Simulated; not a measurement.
Volume per atom (Å³)

A. GeO2 (quartz type, P3₂21)
B. GeO2 (rutile, P4₂/mnm)

Computed with an electronic-structure code (plane waves, PAW), the program's default PAW set. Each column's cells are at rest at that level. The structures are the rest points that the relaxations reached, not proven lowest.

| cell | PBE | r2SCAN (own geometry) |
|---|---|---|
| A | 14.38 | ? |
| B | 9.75 | 9.30 |

Q: Complete the blanks.

A: 
- A, r2SCAN (own geometry): 13.58

The program is a quantum-chemistry and plane-wave code.
